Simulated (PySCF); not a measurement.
Ranking problems on computed properties.

Each SMILES stands for a single optimised conformer of the isolated species, non-relativistic unless stated. Electronic properties by PySCF.

The conformers computed, where there is a choice (atom-mapped SMILES and torsion angles):
- `[N:1]#[C:2][CH2:3][CH2:4][C:5]#[N:6]`: C2–C3–C4–C5 180°
- `[O:1]=[P:2]1([N:3]([SiH3:4])[SiH3:5])[CH2:6][CH2:7]1`: O1–P2–N3–Si4 -74°
- `[N:1]#[C:2][CH2:3][C@H:4]1[CH:5]=[N:6]1`: C2–C3–C4–C5 86°
- `[NH2:1][CH2:2][SiH2:3][NH:4][SiH3:5]`: N1–C2–Si3–N4 -41°, C2–Si3–N4–Si5 -169°, H–N1–C2–Si3 -62°, H–N1–C2–Si3 180°
- `[NH2:1][SiH:2]([NH2:3])[CH2:4][SiH3:5]`: N1–Si2–C4–Si5 68°, H–N1–Si2–N3 50°, H–N1–Si2–N3 -176°, H–N3–Si2–N1 180°, H–N3–Si2–N1 44°
- `[Cl:1]/[CH:2]=[CH:3]/[c:4]1[cH:5][cH:6][cH:7][cH:8][n:9]1`: C2–C3–C4–C5 180°

(1) Rank by lowest triplet excitation (Tamm–Dancoff), highest first (TDA PBE0/def2-SVPD at GFN2-xTB geometries).
A. `O=P1(N([SiH3])[SiH3])CC1`
B. `N#CCCC#N`
C. `[SiH](N)(C[SiH3])N`
D. `N#CC[C@H]1C=N1`
E. `C1=CN=CC=N1`
F. `NC[SiH2]N[SiH3]`
G. `FC1(F)C[C@H]1Cl`

(2) Rank by electronic spatial extent ⟨r²⟩ about the centre of nuclear charge, highest first (PBE0/def2-SVPD at GFN2-xTB geometries).
A. `O=P1(N([SiH3])[SiH3])CC1`
B. `NC[SiH2]N[SiH3]`
C. `N#CC[C@H]1C=N1`
D. `FC1(F)C[C@H]1Cl`
E. `C1=CC=NN=C1`

(3) By how much do the two ends of that ranking differ?

(4) Rank by lowest singlet excitation, lowest first (TDDFT PBE0/def2-SVPD at GFN2-xTB geometries).
A. `NC[SiH2]N[SiH3]`
B. `N#CCCC#N`
C. `N#CC[C@H]1C=N1`
D. `FC1(F)C[C@H]1Cl`
E. `c1ccnnc1`
F. `N[SiH](N)C[SiH3]`

(5) By how much do the two ends of that ranking differ?

(6) Rank by static isotropic polarisability, highest first (PBE0/def2-SVPD at GFN2-xTB geometries).
A. `O=P1(N([SiH3])[SiH3])CC1`
B. `N[SiH](N)C[SiH3]`
C. `FC1(F)C[C@H]1Cl`
D. `n1ccccc1/C=C/Cl`
E. `c1ccnnc1`
F. `N#CCCC#N`

(7) Rank by smallest rotational constant, highest first (GFN2-xTB).
A. `O=P1(N([SiH3])[SiH3])CC1`
B. `[SiH](C[SiH3])(N)N`
C. `N#CCCC#N`
D. `[C@H]1(N=C1)CC#N`
E. `FC1(F)C[C@H]1Cl`
F. `N=C=S`
G. `Cl/C=C/c1ccccn1`
H. `CC(C#N)C#N`

(8) Give the two extremes of that set in cm⁻¹.

(9) Rank by dipole moment, highest first (PBE0/def2-SVPD at GFN2-xTB geometries).
A. `N[SiH](C[SiH3])N`
B. `O=P1(N([SiH3])[SiH3])CC1`
C. `N#CCCC#N`
D. `FC1([C@@H](C1)Cl)F`
E. `N#CC[C@H]1C=N1`
F. `c1ccnnc1`
G. `NC[SiH2]N[SiH3]`

(10) Give the two extremes of that set in atomic units.

Results:

(1) B (6.40 eV), C (6.20 eV), G (6.02 eV), F (5.63 eV), A (5.46 eV), D (4.23 eV), E (3.27 eV).

(2) A (1323 bohr²), B (1017 bohr²), D (671 bohr²), C (586 bohr²), E (409 bohr²).

(3) By 914 bohr², between `O=P1(N([SiH3])[SiH3])CC1` and `c1ccnnc1`.

(4) E (3.42 eV), C (5.03 eV), A (5.92 eV), F (6.51 eV), D (6.67 eV), B (7.79 eV).

(5) By 4.37 eV, between `N#CCCC#N` and `c1ccnnc1`.

(6) D (109.5 au), A (104.2 au), B (83.1 au), E (55.7 au), F (53.4 au), C (49.7 au).

(7) F (5.975 GHz), H (2.096 GHz), D (1.970 GHz), E (1.741 GHz), C (1.469 GHz), B (1.313 GHz), A (1.033 GHz), G (0.545 GHz).

(8) `Cl/C=C/c1ccccn1`: 0.0182 cm⁻¹; `N=C=S`: 0.1993 cm⁻¹.

(9) F (4.17 D), B (3.55 D), D (2.32 D), E (2.12 D), G (1.92 D), A (0.85 D), C (0.00 D).

(10) `N#CCCC#N`: 0.00 au; `c1ccnnc1`: 1.64 au.

Time and hardware: 11 timed runs behind this (inputs of 4 to 17 atoms) took 2.5 to 61 s of wall time each (median 14 s), on one thread of various Arm Neoverse and Intel Xeon processors (where recorded). Some hosts were shared with other jobs, which can slow a run.
